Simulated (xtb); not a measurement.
xtb input (GFN2-xTB):

```bash
xtb mol.xyz --gfn 2 --sp --chrg -1 --uhf 0
```
mol.xyz:
```
8

S      0.00049414     0.06450114     1.16622654
C     -0.00143610     1.37701627     0.02005522
C      0.00130320    -1.23742310     0.00830037
C     -0.00137378     0.74802200    -1.22132953
C      0.00011948    -0.68488477    -1.24455526
H      0.00253092    -2.28684857     0.26962575
H     -0.00241967     1.31834414    -2.14933417
H      0.00030568    -1.27989620    -2.15474108
```

End of the output:

```
         :::::::::::::::::::::::::::::::::::::::::::::::::::::
         ::                     SUMMARY                     ::
         :::::::::::::::::::::::::::::::::::::::::::::::::::::
         :: total energy             -13.441106214371 Eh    ::
         :: gradient norm              0.032388343027 Eh/a0 ::
         :: HOMO-LUMO gap              2.949815785850 eV    ::
         ::.................................................::
         :: SCC energy               -13.614667376750 Eh    ::
         :: -> isotropic ES            0.112434341751 Eh    ::
         :: -> anisotropic ES          0.002469720090 Eh    ::
         :: -> anisotropic XC          0.006313284038 Eh    ::
         :: -> dispersion             -0.006836521038 Eh    ::
         :: repulsion energy           0.173561162379 Eh    ::
         :: add. restraining           0.000000000000 Eh    ::
         :: total charge              -1.000000000000 e     ::
         :::::::::::::::::::::::::::::::::::::::::::::::::::::

           -------------------------------------------------
          |                Property Printout                |
           -------------------------------------------------

    * Orbital Energies and Occupations

         #    Occupation            Energy/Eh            Energy/eV
      -------------------------------------------------------------
         1        2.0000           -0.4965400             -13.5115
         2        2.0000           -0.4144185             -11.2769
         3        2.0000           -0.3789768             -10.3125
         4        2.0000           -0.3472211              -9.4484
         5        2.0000           -0.3208651              -8.7312
         6        2.0000           -0.3082301              -8.3874
         7        2.0000           -0.2514328              -6.8418
         8        2.0000           -0.2473071              -6.7296
         9        2.0000           -0.2467574              -6.7146
        10        2.0000           -0.2061768              -5.6104
        11        2.0000           -0.1722801              -4.6880
        12        2.0000           -0.1445774              -3.9342
        13        2.0000           -0.1203151              -3.2739 (HOMO)
        14                         -0.0119113              -0.3241 (LUMO)
        15                          0.0293990               0.8000
        16                          0.0590405               1.6066
        17                          0.1060035               2.8845
        18                          0.2214431               6.0258
        19                          0.2302808               6.2663
        20                          0.2534101               6.8956
        21                          0.3349945               9.1157
        22                          0.3478694               9.4660
        23                          0.3993181              10.8660
        24                          0.5069021              13.7935
       ...                                ...                  ...
        28                          0.8772589              23.8714
      -------------------------------------------------------------
                  HL-Gap            0.1084037 Eh            2.9498 eV
             Fermi-level           -0.0661132 Eh           -1.7990 eV

     #   Z          covCN         q      C6AA      α(0)
     1  16 S        2.455    -0.357   156.718    21.070
     2   6 C        1.967    -0.248    38.468    10.016
     3   6 C        2.917    -0.029    28.723     8.789
     4   6 C        3.204    -0.070    29.120     8.790
     5   6 C        3.122    -0.062    29.361     8.874
     6   1 H        0.925    -0.064     4.440     3.295
     7   1 H        0.925    -0.091     5.251     3.583
     8   1 H        0.925    -0.079     4.880     3.455

 Mol. C6AA /au·bohr⁶  :       1720.653870
 Mol. C8AA /au·bohr⁸  :      53272.416005
 Mol. α(0) /au        :         67.871556

Wiberg/Mayer (AO) data.
largest (>0.10) Wiberg bond orders for each atom

 ---------------------------------------------------------------------------
     #   Z sym  total        # sym  WBO       # sym  WBO       # sym  WBO
 ---------------------------------------------------------------------------
     1  16 S    2.552 --     2 C    1.224     3 C    1.132     5 C    0.107
     2   6 C    3.005 --     4 C    1.591     1 S    1.224     3 C    0.151
     3   6 C    3.924 --     5 C    1.605     1 S    1.132     6 H    0.969
                             2 C    0.151
     4   6 C    3.942 --     2 C    1.591     5 C    1.272     7 H    0.962
     5   6 C    3.968 --     3 C    1.605     4 C    1.272     8 H    0.961
                             1 S    0.107
     6   1 H    0.996 --     3 C    0.969
     7   1 H    0.992 --     4 C    0.962
     8   1 H    0.994 --     5 C    0.961
 ---------------------------------------------------------------------------

Topologies differ in total number of bonds
Writing topology from bond orders to xtbtopo.mol

molecular dipole:
                 x           y           z       tot (Debye)
 q only:        0.001      -0.399       0.170
   full:        0.001      -1.190      -0.577       3.362
molecular quadrupole (traceless):
                xx          xy          yy          xz          yz          zz
 q only:        4.789       0.007      -1.658      -0.004       0.301      -3.132
  q+dip:        4.328       0.007      -2.325      -0.002      -0.605      -2.004
   full:        5.329       0.008      -2.872      -0.003      -0.573      -2.457

           -------------------------------------------------
          | TOTAL ENERGY              -13.441106214371 Eh   |
          | GRADIENT NORM               0.032388343027 Eh/α |
          | HOMO-LUMO GAP               2.949815785850 eV   |
           -------------------------------------------------

------------------------------------------------------------------------
------------------------------------------------------------------------
 total:
Note: The following floating-point exceptions are signalling: IEEE_UNDERFLOW_FLAG IEEE_DENORMAL
normal termination of xtb
 SCF:
```
